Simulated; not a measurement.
# AlO (oxoaluminum): U-r2SCAN/6-31G

What is the vertical doublet–quartet gap of AlO (oxoaluminum) at U-r2SCAN/6-31G? 

Program for the calculation: unnamed code.

### 1 The structure to begin with

AlO has 2 atoms, charge 0, and is taken as a doublet. As SMILES, `[O]=[Al]`. The coordinates come from a PBE0-D4/def2-TZVP relaxation.

Bond lengths: O1–Al2 1.620 Å.

### 2 A single-point energy at U-r2SCAN/6-31G

File input.yaml:

```yaml
crystal:
  periodic: [false, false, false]
  atoms:
    - symbol: O
      position_ang: [0.000000, -0.000000, -0.024920]
    - symbol: Al
      position_ang: [-0.000000, 0.000000, 1.594970]
basis:
  gaussian: {orbitals: 6-31G}
hamiltonian: {xc: r2scan}
magnetization: {spin_polarized: true, initial_magnetization: 1}
accuracy: high
```

Command:

```sh
dft run input.yaml --threads 1 --pin off --max-ram 3480MiB --events-out events.jsonl --progress --plain --runs-dir runs
```

The log of the run:

```text
Warning: RAYON_NUM_THREADS=1 ignored (pool sized by the plan → 1); use --threads N
Functional definition: r2SCAN
  name "r2SCAN"
  parameter k0 = 0.174
  parameter k1 = 0.065
  parameter a1 = 4.9479
  exchange = r2scan_x(k0 = k0, k1 = k1, a1 = a1)
  correlation = r2scan_c
414 factors; integrals over basis functions are off by at most 2.8e-9 eV
mean field evaluation 1: about -8626.5135 eV, gradient 5.2e1 eV
mean field evaluation 2: about -8434.1919 eV, gradient 1.2e2 eV
mean field evaluation 4: about -8638.6654 eV, gradient 1.2e1 eV
mean field evaluation 8: about -8639.4902 eV, gradient 1.6e-1 eV
mean field evaluation 16: about -8639.4889 eV, gradient 1.4e-4 eV
mean field evaluation 32: about -8638.2822 eV, gradient 5.9e-6 eV
mean field -8639.48890370 eV, -317.4953611552 hartree, gradient 2.0e-8 eV, S^2 0.757292; 4 other end points of the search recorded, 0 dependent functions left out
reference -8639.48890914 eV, -317.4953613552 hartree; 11, 10 occupied and 11, 12 virtual orbitals, 414 factors
Total energy: -8639.48890914 eV, -317.4953613552 hartree
```

It took 3.9 s on 1 thread of Intel Xeon Platinum 8488C (Sapphire Rapids), shared host; peak memory 0.2 GiB.

### 3 The quartet, same level

File run.yaml:

```yaml
crystal:
  periodic: [false, false, false]
  atoms:
    - {symbol: O, position_ang: [0.000000, -0.000000, -0.024920]}
    - {symbol: Al, position_ang: [-0.000000, 0.000000, 1.594970]}
basis:
  gaussian:
    orbitals: 6-31G
magnetization:
  spin_polarized: true
  initial_magnetization: 3
hamiltonian:
  xc: {name: r2SCAN}
accuracy: high
```

Command:

```sh
dft run run.yaml --threads 1 --pin off --max-ram 3480MiB --events-out events.jsonl --progress --plain --runs-dir runs
```

The log of the run, shortened:

```text
Warning: RAYON_NUM_THREADS=1 ignored (pool sized by the plan → 1); use --threads N
[... 7 set-up lines as earlier in the session ...]
414 factors; integrals over basis functions are off by at most 2.8e-9 eV
mean field evaluation 1: about -8633.2400 eV, gradient 2.2e1 eV
mean field evaluation 2: about -8609.4425 eV, gradient 6.9e1 eV
mean field evaluation 4: about -8635.3093 eV, gradient 1.4e0 eV
mean field evaluation 8: about -8635.3256 eV, gradient 1.9e-1 eV
mean field evaluation 16: about -8635.6447 eV, gradient 3.8e-2 eV
mean field evaluation 32: about -8635.3158 eV, gradient 2.7e-3 eV
mean field evaluation 64: about -8635.6445 eV, gradient 8.7e-5 eV
mean field evaluation 96: about -8635.3714 eV, gradient 4.0e-1 eV
mean field -8635.64455115 eV, -317.3540838046 hartree, gradient 2.9e-8 eV, S^2 3.752001; 9 other end points of the search recorded, 0 dependent functions left out
reference -8635.64455674 eV, -317.3540840102 hartree; 12, 9 occupied and 10, 13 virtual orbitals, 414 factors
Total energy: -8635.64455674 eV, -317.3540840102 hartree
```

It took 11 s on 1 thread of Intel Xeon Platinum 8488C (Sapphire Rapids), shared host; peak memory 0.2 GiB.

### 4 Results

Level: U-r2SCAN/6-31G.

| quantity | value |
| --- | --- |
| doublet: total energy | -317.49536 Eh |
| doublet: ⟨S²⟩ | 0.757 |
| quartet: total energy | -317.35408 Eh |
| quartet: ⟨S²⟩ | 3.752 |
| vertical energy of the quartet above the doublet | 3.844 eV |

**Reading.** At this shape the quartet lies 3.84 eV (89 kcal/mol) above the doublet.
